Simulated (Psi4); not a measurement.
# AlH3 (SMILES [AlH3]): CCSD(T)/def2-TZVPPD

Aim: the vertical singlet–triplet gap of AlH3 at CCSD(T)/def2-TZVPPD, from 2 runs. 

The results are computed with Psi4 1.11.

4 further runs of the same task are left out: 4 that didn't finish.

## 1. The molecule

The species is AlH3 (4 atoms), meant as a singlet with charge 0. As SMILES, `[AlH3]`. Geometry: relaxed at PBE0-D4/def2-TZVP.

Bond lengths: Al1–H2 1.586 Å, Al1–H3 1.586 Å, Al1–H4 1.586 Å. Angles: H2–Al1–H3 120.0°, H2–Al1–H4 120.0°, H3–Al1–H4 120.0°.

## 2. A single-point energy at CCSD(T)/def2-TZVPPD

run.py reads:

```python
import numpy as np
from ase.calculators.psi4 import Psi4
from ase import Atoms

a = Atoms(['Al', 'H', 'H', 'H'], positions=[
    [0.013700, -0.014800, -0.005100],
    [0.633200, 0.670900, 1.283600],
    [-1.340800, -0.832000, 0.105100],
    [0.749400, 0.115700, -1.403900],
])
calc = Psi4(atoms=a, method='ccsd(t)', basis='def2-TZVPPD', memory='2200MB', num_threads=1, charge=0, multiplicity=1, label='psi4-calc')
calc.psi4.set_options({'puream': True, 'e_convergence': 1e-09, 'd_convergence': 1e-08, 'scf_type': 'pk', 'num_frozen_docc': 5})
a.calc = calc

print(f'energy: {a.get_potential_energy():.6f} eV')
```

Run with:

```bash
python run.py
```

psi4-calc.dat:

```text
[...]
  Running in c1 symmetry.
[...]
  Nuclear repulsion =   13.592190814956911
[...]
  Multiplicity = 1
[...]
  Nalpha       = 8
  Nbeta        = 8
[...]
    Number of basis functions: 99
[...]
   @RHF iter   1:  -243.63490858797604   -6.22300e-01   1.24665e-03 ADIIS/DIIS
[...]
   @RHF iter   8:  -243.64194387680647   -2.72848e-12   1.06616e-09 DIIS
[...]
    Orbital Energies [Eh]
    ---------------------
    Doubly Occupied:
       1A    -58.474183     2A     -4.890153     3A     -3.205599
       4A     -3.202788     5A     -3.202787     6A     -0.568659
       7A     -0.431682     8A     -0.431668
[...]
  @RHF Final Energy:  -243.64194387680647
   => Energetics <=
    Nuclear Repulsion Energy =             13.5921908149569113
    One-Electron Energy =                -365.6532300922311833
    Two-Electron Energy =                 108.4190954004678247
    Total Energy =                       -243.6419438768064651
[...]
 Multipole Moments:
 ------------------------------------------------------------------------------------
     Multipole            Electronic (a.u.)      Nuclear  (a.u.)        Total (a.u.)
 ------------------------------------------------------------------------------------
 L = 1.  Multiply by 2.5417464519 to convert [e a0] to [Debye]
 Dipole X            :         -0.0010991            0.0006119           -0.0004871
 Dipole Y            :          0.0015540           -0.0008742            0.0006799
 Dipole Z            :         -0.0001405            0.0000874           -0.0000531
 Magnitude           :                                                    0.0008381
[...]
      * MP2 total energy                      = -243.736416179766479
[...]
      * CCSD total energy                     = -243.759970616975608
[...]
      * CCSD(T) total energy                  = -243.761575545483282
```

Standard output:

```text
energy: -6633.090330 eV
```

Wall time 20 s (1 thread of Intel Xeon Platinum 8259CL at 2.50GHz (Skylake/Cascade Lake), shared host); peak memory 1.3 GiB.

## 3. The triplet at the same level

alh3.xyz reads:

```xyz
4
AlH3
Al     0.013700    -0.014800    -0.005100
H      0.633200     0.670900     1.283600
H     -1.340800    -0.832000     0.105100
H      0.749400     0.115700    -1.403900
```

job.py reads:

```python
import psi4

psi4.set_memory(2200000000)
psi4.set_num_threads(1)
psi4.set_output_file('alh3.out', False)

with open('alh3.xyz') as f:
    atoms = ''.join(f.readlines()[2:])
molecule = psi4.geometry('0 3\n' + atoms + 'symmetry c1')

psi4.set_options({
    'reference': 'uhf',
    'puream': True,
    'e_convergence': 1e-09,
    'd_convergence': 1e-08,
    'scf_type': 'pk',
    'num_frozen_docc': 5,
    'maxiter': 100,
})

E = psi4.energy("ccsd(t)/def2-TZVPPD", molecule=molecule)
print(f'total energy {E:.8f} hartree = {E * 27.211386:.5f} eV')
```

Run with:

```bash
python job.py
```

alh3.out:

```text
[...]
  Running in c1 symmetry.
[...]
  Nuclear repulsion =   13.592190814956911
[...]
  Multiplicity = 3
[...]
  Nalpha       = 9
  Nbeta        = 7
[...]
    Number of basis functions: 99
[...]
   @UHF iter   1:  -243.42093424816130   -4.08326e-01   1.66867e-03 ADIIS/DIIS
[...]
   @UHF iter  16:  -243.45700073448134   -5.00222e-11   7.16240e-09 DIIS
[...]
   @S^2 Observed:                2.006032142E+00
[...]
    Orbital Energies [Eh]
    ---------------------
    Alpha Occupied:
       1A    -58.486790     2A     -4.905117     3A     -3.224927
       4A     -3.222966     5A     -3.215432     6A     -0.748527
       7A     -0.524920     8A     -0.436718     9A     -0.223907
    Alpha Virtual:
      10A      0.040726    11A      0.068421    12A      0.081272
      13A      0.102110    14A      0.104130    15A      0.111647
      16A      0.119778    17A      0.151697    18A      0.176037
      19A      0.214320    20A      0.221498    21A      0.238480
      22A      0.240082    23A      0.280717    24A      0.295574
      25A      0.296731    26A      0.332064    27A      0.346899
[...]
  @UHF Final Energy:  -243.45700073448134
   => Energetics <=
    Nuclear Repulsion Energy =             13.5921908149569113
    One-Electron Energy =                -365.1527847549547801
    Two-Electron Energy =                 108.1035932055165318
    Total Energy =                       -243.4570007344813689
  UHF NO Occupations:
  HONO-2 :    7  A 1.9971675
  HONO-1 :    8  A 1.0000000
[...]
 Multipole Moments:
 ------------------------------------------------------------------------------------
     Multipole            Electronic (a.u.)      Nuclear  (a.u.)        Total (a.u.)
 ------------------------------------------------------------------------------------
 L = 1.  Multiply by 2.5417464519 to convert [e a0] to [Debye]
 Dipole X            :          0.4361940            0.0006119            0.4368059
 Dipole Y            :          0.0768466           -0.0008742            0.0759724
 Dipole Z            :         -0.8286857            0.0000874           -0.8285983
 Magnitude           :                                                    0.9397587
[...]
      * MP2 total energy                      = -243.539468611602558
[...]
      * CCSD total energy                     = -243.566241668632188
[...]
      * CCSD(T) total energy                     = -243.570510810568521
```

On the terminal:

```text
total energy -243.57051081 hartree = -6627.89119 eV
```

It took 52 s on 1 thread of Intel Xeon Platinum 8259CL at 2.50GHz (Skylake/Cascade Lake), shared host; peak memory 1.3 GiB.

## 4. Outcome

Level: CCSD(T)/def2-TZVPPD, 5 core orbitals frozen.

```
                                                           quantity          value
                                              singlet: total energy  -243.76158 Eh
                       singlet: HOMO energy (Hartree–Fock orbitals)      -11.75 eV
                       singlet: LUMO energy (Hartree–Fock orbitals)        0.88 eV
                     singlet: HOMO–LUMO gap (Hartree–Fock orbitals)       12.63 eV
               singlet: correlation energy (5 core orbitals frozen)     -119.6 mEh
                                            singlet: (T) correction      -1.60 mEh
                                             singlet: T1 diagnostic          0.008
                                              triplet: total energy  -243.57051 Eh
triplet: HOMO energy (Hartree–Fock orbitals) (highest over α and β)       -6.09 eV
 triplet: LUMO energy (Hartree–Fock orbitals) (lowest over α and β)       -2.99 eV
               triplet: correlation energy (5 core orbitals frozen)     -113.5 mEh
                                            triplet: (T) correction      -4.27 mEh
                         triplet: ⟨S²⟩ of the reference determinant          2.006
                                             triplet: T1 diagnostic          0.086
                   vertical energy of the triplet above the singlet       5.199 eV
```

**Reading.** At this shape the triplet lies 5.20 eV (120 kcal/mol) above the singlet. The triples (singlet) make up 1.3 % of the correlation energy. The T1 diagnostic (triplet) of 0.086 is above the customary mark for such species, so a single reference may not serve. The triples (triplet) make up 3.8 % of the correlation energy.
